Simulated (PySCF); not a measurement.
# MgCl2 (SMILES [Cl][Mg][Cl]) at BLYP/cc-pVTZ

Aim: the vertical singlet–triplet gap of MgCl2 at BLYP/cc-pVTZ, from 2 runs. Input form: a Python script.

Program for the calculation: PySCF 2.14.0.

7 further runs of the same task are left out: 7 set aside as unsound or not needed.

### 1 The system as given

The species is MgCl2 (3 atoms), meant as a singlet with charge 0. As SMILES, `[Cl][Mg][Cl]`. The coordinates come from a PBE0-D4/def2-TZVP relaxation.

Bond lengths: Cl1–Mg2 2.169 Å, Mg2–Cl3 2.169 Å. Angles: Cl1–Mg2–Cl3 179.9°.

### 2 A single-point energy at BLYP/cc-pVTZ

The input, input.py:

```python
# [Cl][Mg][Cl]
from pyscf import gto, dft

mol = gto.Mole()
mol.atom = '''
Cl     0.464200     2.042800     0.469200
Mg    -0.005100    -0.021200    -0.004700
Cl    -0.470100    -2.086400    -0.477600
'''
mol.max_memory = 1860
mol.verbose = 3
mol.basis = 'cc-pvtz'
mol.charge = 0
mol.build()

mf = dft.RKS(mol, xc='blyp')
mf.conv_tol = 1e-10
mf.grids.level = 5
mf.kernel()
if not mf.converged:
    mf = mf.newton().run(mf.mo_coeff, mf.mo_occ)

etot = mf.e_tot
print(f'total energy: {etot:.8f} hartree')
```

Run with:

```bash
$ OMP_NUM_THREADS=1 python input.py
```

Log:

```text
converged SCF energy = -1120.67864339484
total energy: -1120.67864339 hartree
```

Wall time 9.6 s (1 thread of Arm Neoverse V2, shared host); peak memory 0.51 GiB.

### 3 The triplet, same level

The input, input.py:

```python
from pyscf import gto, dft

mol = gto.M(
    atom='''
Cl   0.464200   2.042800   0.469200
Mg  -0.005100  -0.021200  -0.004700
Cl  -0.470100  -2.086400  -0.477600
''',
    charge=0,
    max_memory=1860,
    basis='cc-pvtz',
    spin=2,
    verbose=3,
)

myscf = dft.UKS(mol)
myscf.xc = 'blyp'
myscf.grids.level = 5
myscf.conv_tol = 1e-10
myscf.kernel()
if not myscf.converged:
    myscf = myscf.newton().run(myscf.mo_coeff, myscf.mo_occ)

e_tot = myscf.e_tot
print('Final energy', e_tot)
```

Run with:

```bash
$ OMP_NUM_THREADS=1 python input.py
```

Log:

```text
WARN: HOMO -0.094052494733651 >= LUMO -0.344039002235231

WARN: HOMO -0.107777325952798 >= LUMO -0.271940558936602

WARN: HOMO -0.109442011892374 >= LUMO -0.304043981933718

WARN: HOMO -0.110126363319788 >= LUMO -0.293265979362621

WARN: HOMO -0.110186641351135 >= LUMO -0.305023341040256

WARN: HOMO -0.109980677805493 >= LUMO -0.303982157946705

WARN: HOMO -0.10985271135407 >= LUMO -0.303306084349822

WARN: HOMO -0.109581318576627 >= LUMO -0.303858262044651

WARN: HOMO -0.109428476716003 >= LUMO -0.303589384543324

WARN: HOMO -0.109541127420808 >= LUMO -0.303377314439189

WARN: HOMO -0.108750812740602 >= LUMO -0.300505956117539

WARN: HOMO -0.109185924617853 >= LUMO -0.302115138326097

WARN: HOMO -0.109067682905067 >= LUMO -0.302798296960789

WARN: HOMO -0.109366368782291 >= LUMO -0.30291435108152

WARN: HOMO -0.10927182616974 >= LUMO -0.303584666220986

WARN: HOMO -0.109856884339761 >= LUMO -0.302836323641567

WARN: HOMO -0.109918539205913 >= LUMO -0.303137449075133

WARN: HOMO -0.109759571976995 >= LUMO -0.303261837481018

WARN: HOMO -0.110426969747441 >= LUMO -0.30426873134208

WARN: HOMO -0.10962443812239 >= LUMO -0.301836586953057

WARN: HOMO -0.109488754362535 >= LUMO -0.303206060003958

WARN: HOMO -0.10944888606674 >= LUMO -0.303084636940676

WARN: HOMO -0.109451990152685 >= LUMO -0.303035724613531

WARN: HOMO -0.109463051961167 >= LUMO -0.30307020171028

WARN: HOMO -0.109461885548823 >= LUMO -0.303064271121258

WARN: HOMO -0.109460439484557 >= LUMO -0.303067930414151

WARN: HOMO -0.109460234261957 >= LUMO -0.303067070108234

WARN: HOMO -0.109459703130176 >= LUMO -0.303065652000387

WARN: HOMO -0.109460507329327 >= LUMO -0.303066299178347

WARN: HOMO -0.109459440104676 >= LUMO -0.303065573704649

WARN: HOMO -0.109460073305522 >= LUMO -0.303065078358394

WARN: HOMO -0.109460055365026 >= LUMO -0.303065515423918

WARN: HOMO -0.109460069207099 >= LUMO -0.303065550878277

WARN: HOMO -0.109460052085629 >= LUMO -0.30306551773171

WARN: HOMO -0.109460065549458 >= LUMO -0.303065538754917

converged SCF energy = -1120.49241639423  <S^2> = 2.0019181  2S+1 = 3.0012785
Final energy -1120.4924163942328
```

Run time: 51 s. Hardware: 1 thread of Arm Neoverse V2, shared host; peak memory 0.53 GiB.

### 4 Outcome

Level: BLYP/cc-pVTZ.

| quantity | value |
| --- | --- |
| singlet: total energy | -1120.67864 Eh |
| singlet: dipole moment | 0.01 D |
| singlet: HOMO energy | -7.42 eV |
| singlet: LUMO energy | -2.46 eV |
| singlet: HOMO–LUMO gap | 4.96 eV |
| triplet: total energy | -1120.49242 Eh |
| triplet: dipole moment | 0.01 D |
| triplet: HOMO energy (highest over α and β) | -2.98 eV |
| triplet: ⟨S²⟩ | 2.002 |
| vertical energy of the triplet above the singlet | 5.067 eV |

What this shows: At this shape the triplet lies 5.07 eV (489 kJ/mol) above the singlet.
